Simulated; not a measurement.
A nudged elastic band was laid between two geometries of AlH₅S (7 atoms, charge 0, multiplicity 1).

The calculation used RKS PBE-D4/def2-SVP.

| Quantity | Value |
| --- | --- |
| movable images | 7 |
| climbing image | yes |
| spring | 5.0 eV/Å² |
| optimiser | quadratic models (default) |
| start path | through a guess of the saddle point |
| force threshold | 0.05 eV/Å |
| iteration limit | 60 |
| end points | relaxed |

First end point:

```xyz
7
Properties=species:S:1:pos:R:3
Al -0.039 0.077 -0.008
H -0.561 0.563 1.436
H 1.523 0.239 -0.356
H -1.104 -0.051 -1.207
S 0.089 -2.464 0.470
H -1.132 -2.609 1.060
H 0.724 -2.400 1.675
```

Last end point:

```xyz
7
Properties=species:S:1:pos:R:3
Al 0.113 -0.690 -0.256
H 0.046 0.328 1.913
H 1.515 0.041 -0.457
H -1.309 -0.013 -0.513
S 0.207 -2.859 0.168
H -1.147 -3.016 0.169
H 0.075 -0.434 2.046
```

Problem. What changes between the two ends?

Solution. Bonds broken: Al1–H2, S5–H7. Bonds formed: H2–H7. AlH5S becomes AlH3S + H2.

Problem. What energy profile does the band end with?

Solution. It converged. The highest image is number 4 of 0 to 8, 7.5 kcal/mol above the first end and 18.0 kcal/mol above the last; the last end lies 10.5 kcal/mol below the first. A vibrational analysis at the climbing image gives one clearly imaginary mode, 758i cm⁻¹: a first-order saddle point. The orbitals stay closed-shell, which can raise the energy where a bond breaks towards radicals; this wasn't checked here.

```json
{"image": "0", "path coordinate (Å)": "0.00", "energy (kcal/mol)": "0.0", "Al1–H2 (Å)": "1.61", "S5–H7 (Å)": "1.36", "H2–H7 (Å)": "3.24"}
{"image": "1", "path coordinate (Å)": "0.53", "energy (kcal/mol)": "0.2", "Al1–H2 (Å)": "1.61", "S5–H7 (Å)": "1.36", "H2–H7 (Å)": "3.03"}
{"image": "2", "path coordinate (Å)": "1.07", "energy (kcal/mol)": "1.3", "Al1–H2 (Å)": "1.61", "S5–H7 (Å)": "1.36", "H2–H7 (Å)": "2.52"}
{"image": "3", "path coordinate (Å)": "1.60", "energy (kcal/mol)": "4.1", "Al1–H2 (Å)": "1.63", "S5–H7 (Å)": "1.39", "H2–H7 (Å)": "1.86"}
{"image": "4", "path coordinate (Å)": "2.13", "energy (kcal/mol)": "7.5", "Al1–H2 (Å)": "1.71", "S5–H7 (Å)": "1.59", "H2–H7 (Å)": "1.22"}
{"image": "5", "path coordinate (Å)": "2.55", "energy (kcal/mol)": "0.1", "Al1–H2 (Å)": "1.90", "S5–H7 (Å)": "2.00", "H2–H7 (Å)": "0.88"}
{"image": "6", "path coordinate (Å)": "2.96", "energy (kcal/mol)": "-7.6", "Al1–H2 (Å)": "2.15", "S5–H7 (Å)": "2.42", "H2–H7 (Å)": "0.79"}
{"image": "7", "path coordinate (Å)": "3.37", "energy (kcal/mol)": "-10.0", "Al1–H2 (Å)": "2.32", "S5–H7 (Å)": "2.78", "H2–H7 (Å)": "0.78"}
{"image": "8", "path coordinate (Å)": "3.78", "energy (kcal/mol)": "-10.5", "Al1–H2 (Å)": "2.40", "S5–H7 (Å)": "3.07", "H2–H7 (Å)": "0.78"}
```

Problem. What is the geometry of the highest image?

Solution. 
```xyz
7
Properties=species:S:1:pos:R:3
Al 0.100 -0.232 -0.071
H -0.132 -0.045 1.615
H 1.570 0.234 -0.468
H -1.263 -0.013 -0.871
S 0.269 -2.567 0.679
H -1.078 -2.769 0.644
H 0.034 -1.250 1.542
```

Problem. What are the harmonic wavenumbers there?

Solution. 758i, 283, 342, 426, 584, 675, 710, 746, 977, 1189, 1337, 1652, 1884, 1909, 2621 cm⁻¹.

Time of the run: 2 min on 1 thread of Arm Neoverse V1, with other jobs on the host, peak memory 0.11 GiB.
